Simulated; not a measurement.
System: rock-salt RbBr. Method: PBE (plane waves, PAW).

A relaxed, unreconstructed slab of the (110) face has 16 atoms, two equal faces of 34.749 Å² each and an energy of -48431.7373 eV. A bulk cell of 4 atoms with the same orientation and in-plane k mesh has -12108.1423 eV. Energies are extrapolated to zero smearing.

Numerical settings: plane-wave cutoff 500 eV, 4×6×1 k mesh (along the axes of the cell as run), gaussian smearing 0.02 eV, scalar-relativistic PAW data made under PBE.

Worked out: γ = (E_slab − N E_bulk per atom)/2A = [-48431.7373 − 16 × (-12108.1423/4)]/(2 × 34.749) = 0.0120 eV/Å². With 16.022 J/m² per eV/Å² this is 0.19 J/m², or 0.42 eV per surface cell and face.
